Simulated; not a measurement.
# C2H6OS: the cost of one run

Method: the levels named in each step.

## Step 1: Starting point

Bond lengths: O1–C2 1.399 Å, C2–C3 1.525 Å, C3–S4 1.830 Å, O1–H5 0.967 Å, C2–H6 1.102 Å, C2–H7 1.093 Å, C3–H8 1.089 Å, C3–H9 1.089 Å, S4–H10 1.333 Å. Angles: O1–C2–C3 112.6°, O1–C2–H6 110.8°, O1–C2–H7 106.2°, C3–C2–H6 109.5°, C3–C2–H7 109.2°, H6–C2–H7 108.4°, C2–O1–H5 108.2°, C2–C3–S4 111.4°, C2–C3–H8 111.5°, C2–C3–H9 110.3°, S4–C3–H8 108.7°, S4–C3–H9 105.0°, H8–C3–H9 109.8°, C3–S4–H10 96.1°.

Structure file:

```xyz
10

O    -1.3581   -1.3187   -0.0055
C    -0.3590   -0.9773   -0.9231
C     0.0353    0.4940   -0.8402
S     0.7853    0.8950    0.7804
H    -1.0846   -1.0065    0.8684
H     0.5348   -1.6063   -0.7802
H    -0.7709   -1.1845   -1.9145
H     0.7394    0.7626   -1.6260
H    -0.8490    1.1270   -0.9053
H     1.8643    0.1272    0.6311
```

## Step 2: A rough first relaxation, PBE-D4/def2-SVP

File input.yaml:

```yaml
crystal:
  periodic: [false, false, false]
  atoms:
    - { symbol: O, position_ang: [-1.3581, -1.31874, -0.00548] }
    - { symbol: C, position_ang: [-0.35897, -0.97728, -0.9231] }
    - { symbol: C, position_ang: [0.03526, 0.49397, -0.84019] }
    - { symbol: S, position_ang: [0.78526, 0.89501, 0.78036] }
    - { symbol: H, position_ang: [-1.08459, -1.00646, 0.8684] }
    - { symbol: H, position_ang: [0.53477, -1.60633, -0.78021] }
    - { symbol: H, position_ang: [-0.77086, -1.18451, -1.91455] }
    - { symbol: H, position_ang: [0.7394, 0.76264, -1.62605] }
    - { symbol: H, position_ang: [-0.84902, 1.12702, -0.90528] }
    - { symbol: H, position_ang: [1.86426, 0.12721, 0.63112] }
magnetization:
  spin_polarized: true
  initial_magnetization: 1
total_charge: 1
basis:
  gaussian: { orbitals: def2-SVP }
hamiltonian:
  xc: pbe
  dispersion: d4
relax:
  f_tol: 0.03
  max_steps: 200
```

The run is started by

```
$ dft run input.yaml --threads 4 --pin off --max-ram 10240MiB --backend cpu --events-out ev --progress --plain --runs-dir out
```

Q: Estimate wall time and peak memory on 4 threads of Arm Neoverse V2, shared host.

About 15 s, with a peak of 0.2 GiB.
